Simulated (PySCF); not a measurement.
Gas-phase reaction: 2 C₃H₈O (1-propanol) + 6 C ⇌ 2 C₅H₆ (cyclopentadiene) + CH₃COOH

Computed with PySCF and rigid-rotor harmonic-oscillator thermochemistry at 1 bar. 'Table' is the NASA 1993 thermochemical table (part measured, part estimated). S°(298 K) at PBE0/def2-TZVP differs from the NASA 1993 table for C₃H₈O (1-propanol) (-22 J/mol/K); whether the harmonic model or the table's entry is off was not settled. † marks an energy on the PBE0/def2-TZVP geometry and frequencies. MP2 freezes the core. Open shells (unrestricted): C (multiplicity 3, electronic degeneracy 9); the rest are closed-shell singlets. Spin-orbit splitting is ignored; it lowers the true energy and changes the entropy of C. No R ln 2 is added for the mirror-image form of C₃H₈O (1-propanol). MP2 isn't extrapolated to the basis-set limit; its ΔH°(298 K) is -3989.1 kJ in def2-SVP and -4020.6 kJ in def2-TZVPP. The harmonic model lacks anharmonicity and excited electronic states, which grow with temperature; levels with a mode under 35 cm⁻¹ are left out. Internal rotation in C₃H₈O (1-propanol), CH₃COOH is treated as a harmonic vibration of one conformer, which makes the entropy rough. The table's entry may be an old estimate for C₃H₈O (1-propanol), C₅H₆ (cyclopentadiene) (not checked at source).

```tsv
level	ΔH°(298 K), kJ	minus table	ΔG°(2500 K), kJ
table	-3953.3	-	-1987.6
HF/def2-TZVP†	-2819.6	1133.7	-940.0
MP2/def2-SVP†	-3989.1	-35.8	-2109.5
MP2/def2-TZVPP†	-4020.6	-67.3	-2141.0
PBE0/def2-QZVP†	-4061.2	-107.9	-2181.7
PBE0/def2-SVP†	-4141.3	-188.0	-2261.7
ωB97X-V/def2-TZVP†	-3947.0	6.3	-2067.4
```
